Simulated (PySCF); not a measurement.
Cl, doublet (a state made from the parent by changing its charge; the spin is typed, not shown lowest).

Here is a job for PySCF.
```python
from pyscf import gto, scf, dft

mol = gto.Mole()
mol.atom = '''
    Cl    0.000000    0.000000    0.000000
'''
mol.basis = 'pcseg-1'
mol.charge = 0
mol.spin = 1
mol.verbose = 4
mol.build()

mf = dft.UKS(mol)
mf.xc = 'm062x'
mf.kernel()
```

### Question
Estimate the HOMO energy that M062X/pcseg-1 (PySCF) returns for this input.

### Answer
-10.96 eV

### Question
Estimate the number of basis functions that M062X/pcseg-1 returns for this input.

### Answer
18

### Question
Give the total energy at the level M062X/pcseg-1.

### Answer
-460.1056 Eh

### Question
Give the <S^2> at the level M062X/pcseg-1.

### Answer
0.752

These values belong to the state on which the SCF converged, which isn't shown to be the lowest.
